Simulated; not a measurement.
Input for the program: R-B3LYP-D3(BJ)/def2-TZVP on P2.

Input:
```yaml
crystal:
  periodic: [false, false, false]
  atoms:
    - {symbol: P, position_ang: [0.00000000, 0.00000000, 0.00000000]}
    - {symbol: P, position_ang: [0.00000000, 0.00000000, 2.03300000]}
basis:
  gaussian:
    orbitals: def2-TZVP
hamiltonian:
  xc: b3lyp
  dispersion: d3bj
relax: {f_tol: 0.003, max_steps: 120}
```

Program output:

```
WARN dft: RAYON_NUM_THREADS=1 ignored (pool sized by the plan → 1); use --threads N
Functional definition: B3LYP
integrals: 0.01 GiB planned
564 factors; their error is unknown
mean field: 0.16 GiB planned
mean field evaluation 1: about -18577.5015 eV, gradient 1.4e1 eV
mean field evaluation 2: about -18577.5824 eV, gradient 1.4e1 eV
mean field evaluation 4: about -18578.1290 eV, gradient 1.1e-1 eV
mean field evaluation 8: about -18578.1425 eV, gradient 2.2e-3 eV
mean field -18578.14254429 eV, -682.7341457853 hartree, gradient 5.5e-6 eV, S^2 0.000000; 0 other end points of the search recorded, 0 dependent functions left out
the calculation of the forces begins
reference -18578.14272514 eV, -682.7341524314 hartree; 15, 15 occupied and 59, 59 virtual orbitals, 564 factors
relax step   1: F+E_penalty+E_count = -18578.23326761 eV  Δ(F+E_penalty+E_count) = +0.000e0 eV  max|allowed force component| = 3.880e0 eV/Å  Δτ_max = 0.0000 Å  (24 SCF iters, accepted)
these checks for a lower state are left out or cut short: starts, cluster_reference, orbital_swaps, neighbouring_geometries, increment
integrals: 0.01 GiB planned
564 factors; their error is unknown
mean field: 0.16 GiB planned
mean field evaluation 16: about -18578.3247 eV, gradient 2.0e-1 eV
mean field -18578.34012008 eV, -682.7414065617 hartree, gradient 1.4e-5 eV, S^2 0.000000; 0 other end points of the search recorded, 0 dependent functions left out
the calculation of the forces begins
reference -18578.34030004 eV, -682.7414131753 hartree; 15, 15 occupied and 59, 59 virtual orbitals, 564 factors
relax step   2: F+E_penalty+E_count = -18578.43132385 eV  Δ(F+E_penalty+E_count) = -1.981e-1 eV  max|allowed force component| = 3.257e0 eV/Å  Δτ_max = 0.1084 Å  (27 SCF iters, accepted)
these checks for a lower state are left out or cut short: starts, cluster_reference, orbital_swaps, neighbouring_geometries, increment
integrals: 0.01 GiB planned
564 factors; their error is unknown
mean field: 0.16 GiB planned
mean field -18578.45134678 eV, -682.7454940675 hartree, gradient 1.4e-5 eV, S^2 0.000000; 0 other end points of the search recorded, 0 dependent functions left out
the calculation of the forces begins
reference -18578.45152710 eV, -682.7455006942 hartree; 15, 15 occupied and 59, 59 virtual orbitals, 564 factors
relax step   3: F+E_penalty+E_count = -18578.54243943 eV  Δ(F+E_penalty+E_count) = -1.111e-1 eV  max|allowed force component| = 3.617e-1 eV/Å  Δτ_max = 0.0319 Å  (25 SCF iters, accepted)
these checks for a lower state are left out or cut short: starts, cluster_reference, orbital_swaps, neighbouring_geometries, increment
integrals: 0.01 GiB planned
564 factors; their error is unknown
mean field: 0.16 GiB planned
mean field evaluation 32: about -18578.4531 eV, gradient 1.3e-5 eV
mean field -18578.45305798 eV, -682.7455569529 hartree, gradient 1.3e-5 eV, S^2 0.000000; 0 other end points of the search recorded, 0 dependent functions left out
the calculation of the forces begins
reference -18578.45323834 eV, -682.7455635812 hartree; 15, 15 occupied and 59, 59 virtual orbitals, 564 factors
relax step   4: F+E_penalty+E_count = -18578.54413319 eV  Δ(F+E_penalty+E_count) = -1.694e-3 eV  max|allowed force component| = 1.768e-2 eV/Å  Δτ_max = 0.0045 Å  (25 SCF iters, accepted)
these checks for a lower state are left out or cut short: starts, cluster_reference, orbital_swaps, neighbouring_geometries, increment
integrals: 0.01 GiB planned
564 factors; their error is unknown
mean field: 0.16 GiB planned
mean field -18578.45305799 eV, -682.7455569532 hartree, gradient 1.7e-5 eV, S^2 0.000000; 0 other end points of the search recorded, 0 dependent functions left out
the calculation of the forces begins
reference -18578.45323836 eV, -682.7455635817 hartree; 15, 15 occupied and 59, 59 virtual orbitals, 564 factors
relax step   5: F+E_penalty+E_count = -18578.54413113 eV  Δ(F+E_penalty+E_count) = +2.057e-6 eV  max|allowed force component| = 2.157e-2 eV/Å  Δτ_max = 0.0005 Å  (19 SCF iters, rejected (line search))
these checks for a lower state are left out or cut short: starts, cluster_reference, orbital_swaps, neighbouring_geometries, increment
integrals: 0.01 GiB planned
564 factors; their error is unknown
mean field: 0.16 GiB planned
mean field -18578.45306307 eV, -682.7455571402 hartree, gradient 1.6e-5 eV, S^2 0.000000; 0 other end points of the search recorded, 0 dependent functions left out
the calculation of the forces begins
reference -18578.45324344 eV, -682.7455637686 hartree; 15, 15 occupied and 59, 59 virtual orbitals, 564 factors
relax step   6: F+E_penalty+E_count = -18578.54413736 eV  Δ(F+E_penalty+E_count) = -4.169e-6 eV  max|allowed force component| = 3.062e-5 eV/Å  Δτ_max = 0.0002 Å  (19 SCF iters, accepted)
integrals: 0.01 GiB planned
564 factors; their error is unknown
mean field: 0.16 GiB planned
mean field -18578.45306307 eV, -682.7455571402 hartree, gradient 1.6e-5 eV, S^2 0.000000; 1 other end points of the search recorded, 0 dependent functions left out
the calculation of the forces begins
reference -18578.45324344 eV, -682.7455637686 hartree; 15, 15 occupied and 59, 59 virtual orbitals, 564 factors
Total energy: -18578.54431773 eV, -682.7489106869 hartree
Atom 0 at    -0.000000     0.000000     0.071753 Å, force    -0.000000     0.000000    -0.000031 eV/Å
Atom 1 at     0.000000    -0.000000     1.961247 Å, force     0.000000    -0.000000     0.000031 eV/Å
Dipole moment:    -0.000000     0.000000    -0.000000 e Å
```

The calculation finished and met its thresholds.

Cost: roughly 7 core-seconds.
